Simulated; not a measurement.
## Reading a saddle point

A first-order saddle point of AlH3SO, closed shell, PBE0-D4/def2-TZVP, with one imaginary mode of 1077i cm⁻¹:

Al1  (-0.387, 0.235, 0.892)
S2  (1.186, 0.289, -1.060)
H3  (0.930, 1.205, 0.450)
O4  (-1.848, -0.485, 0.421)
H5  (2.096, -0.319, -0.283)
H6  (-1.977, -0.925, -0.420)
(Å)

Computed with an electronic-structure code (basis: def2-TZVPP and def2-QZVPP); correlated methods freeze the cores. Extrapolation: Hartree–Fock as exp(−7.88 √X), correlation as X^−2.97.

Task: Which contacts change along the imaginary mode, and what lies on either side? (Judge from chemistry; the calculation decides.)

Result: The calculation gives: The step is AlH₃SO ([OH][AlH][SH]) → AlHO ([OH][Al]) + H₂S, with the molecules in contact on both sides. Shortening one way: S2–H3; lengthening the same way: Al1–S2, Al1–H3.
| pair | one side (Å) | saddle (Å) | other side (Å) |
| --- | --- | --- | --- |
| S2–H3 | 3.30 | 1.78 | 1.34 |
| Al1–S2 | 2.18 | 2.51 | 3.40 |
| Al1–H3 | 1.57 | 1.69 | 3.57 |

Task: Which side is lower, and how far does the saddle lie above each? (An estimate is asked for; the value comes from the calculation.)

Result: The calculation gives: The side with Al1–S2, Al1–H3 short is lower by 170.8 kJ/mol; the saddle lies 286.4 kJ/mol above it and 115.6 kJ/mol above the other (CCSD(T) at an estimated basis limit (MP2 extrapolated from triple and quadruple zeta, plus CCSD(T) − MP2 in triple zeta); electronic energies).

T1 diagnostic: at most 0.019. The restricted Hartree–Fock reference is unstable towards an unrestricted one at one or more of these structures. A large double-excitation amplitude points to some diradical character; no triplet was computed.

Labels in which every atom is bracketed show which atoms are joined, not bond orders.

For scale, one of the runs: CCSD(T)/def2-TZVPP, 157 basis functions, launched by `dft run in.yaml --threads 2 --pin off --events-out ev --progress --plain --max-ram 4352MiB`. Hardware: 2 CPU threads of an Intel Xeon Platinum 8375C, shared host. Wall time 9.5 s; peak host memory 1 GiB.
